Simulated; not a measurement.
Start from `NCCCF` and change one atom or group to get `CCCCN`.

PBE0-D4/def2-TZVP geometries, multiplicity 1. Each molecule was computed in one conformer, which needn't be the lowest.

```csv
property,`NCCCF`
HOMO–LUMO gap (PBE0/def2-TZVPP) / eV,8.03
HOMO energy (ωB97M-V/def2-TZVPP) / eV,-9.50
HOMO energy (PBE/def2-TZVPP) / eV,-5.54
size of the dipole moment (PBE/def2-TZVPP) / D,2.51
HOMO energy (B3LYP/def2-TZVPP) / eV,-6.83
LUMO energy (B3LYP/def2-TZVPP) / eV,0.60
```

Q: Give the same properties after the change, and the shifts. (Best estimate.)

A: The calculation gave: 
```
                                      property  `CCCCN`  shift
          HOMO–LUMO gap (PBE0/def2-TZVPP) / eV     7.83  -0.20
         HOMO energy (ωB97M-V/def2-TZVPP) / eV    -9.21   0.29
             HOMO energy (PBE/def2-TZVPP) / eV    -5.30   0.24
size of the dipole moment (PBE/def2-TZVPP) / D     1.21  -1.30
           HOMO energy (B3LYP/def2-TZVPP) / eV    -6.56   0.27
           LUMO energy (B3LYP/def2-TZVPP) / eV     0.69   0.09
```

With PBE0 the HOMO rises by 0.27 eV and the LUMO rises by 0.07 eV, so the gap narrows by about 0.20 eV. PBE moves the HOMO by 0.24 eV and ωB97M-V by 0.29 eV. Dipoles are sizes alone; their direction can turn.

B3LYP here is the variant with VWN-RPA as its local correlation; programs differ in this.

Positive LUMOs are unbound, so they and the gaps depend on the basis.

Wall-clock times of runs on species here (13 to 16 atoms): PBE0-D4/def2-TZVPP single point (2 runs), 1.6 to 1.9 s each; B97M-V/def2-TZVPP single point, 3.9 s; wB97M-V/def2-TZVPP single point (2 runs), 5.5 to 7 s each; PBE0-D4/def2-TZVP relaxation (2 runs), 11 to 16 s each; PBE0-D4/def2-TZVP vibrational analysis, 90 s. They ran on 4 threads of Intel Xeon 6975P-C or Intel Xeon Platinum 8581C. The hosts were shared with other jobs. The program was a development build.
